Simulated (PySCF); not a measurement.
Isomers of C6H8, mass 80.063 u with the commonest isotopes. Theory: PBE0/pcSseg-1 in PySCF (dipole) on a GFN2-xTB geometry, gas phase. One conformer each, none proved a minimum here; rigid rotors.

Problem. Order these by radius of gyration √(Σ m r²/M), smallest first.
A. `[CH2:1]=[CH:2]/[CH:3]=[CH:4]/[CH:5]=[CH2:6]` with C1–C2–C3–C4 180°, C3–C4–C5–C6 180° (hexatriene)
B. `C(C)=C=C=CC`
C. `[CH:1]1=[CH:2][CH2:3][CH2:4][CH:5]=[CH:6]1` with C1–C2–C3–C4 -31°, C2–C3–C4–C5 44°, C3–C4–C5–C6 -31°, C2–C1–C6–C5 14°

Solution. C (1.544 Å), A (2.209 Å), B (2.262 Å).

Problem. Order these by rotational constant C, smallest first.
A. `[CH:1]1=[CH:2][CH2:3][CH2:4][CH:5]=[CH:6]1` with C1–C2–C3–C4 -31°, C2–C3–C4–C5 44°, C3–C4–C5–C6 -31°, C2–C1–C6–C5 14°
B. `[CH2:1]=[CH:2]/[CH:3]=[CH:4]/[CH:5]=[CH2:6]` with C1–C2–C3–C4 180°, C3–C4–C5–C6 180°
C. `CC=C=C=CC`

Solution. C (1243 MHz), B (1294 MHz), A (2730 MHz).

Problem. Order these by rotational constant B, largest first.
A. `CC=C=C=CC`
B. `[CH2:1]=[CH:2]/[CH:3]=[CH:4]/[CH:5]=[CH2:6]` with C1–C2–C3–C4 180°, C3–C4–C5–C6 180° (hexatriene)
C. `[CH:1]1=[CH:2][CH2:3][CH2:4][CH:5]=[CH:6]1` with C1–C2–C3–C4 -31°, C2–C3–C4–C5 44°, C3–C4–C5–C6 -31°, C2–C1–C6–C5 14° (1,3-cyclohexadiene)

Solution. C (5109 MHz), B (1360 MHz), A (1303 MHz).

| SMILES | point group | Ia (u·Å²) | Ib (u·Å²) | Ic (u·Å²) | κ | μa (D) | μb (D) | μc (D) |
| --- | --- | --- | --- | --- | --- | --- | --- | --- |
| CC=C=C=CC | C2h | 24.81 | 387.90 | 406.46 | -0.99 | 0.00 | 0.01 | 0.00 |
| C=C/C=C/C=C | C2h | 18.85 | 371.70 | 390.55 | -0.99 | 0.00 | 0.00 | 0.00 |
| C1=CCCC=C1 | C2 | 97.80 | 98.91 | 185.13 | 0.95 | 0.48 | 0.00 | 0.00 |

Cost: 3 timed runs behind this (PBE0/pcSseg-1 NMR shielding; inputs of 14 atoms) needed 13 to 24 s of wall time each, on one thread of Arm Neoverse V1 (where recorded). Some hosts were shared with other jobs, which can slow a run.
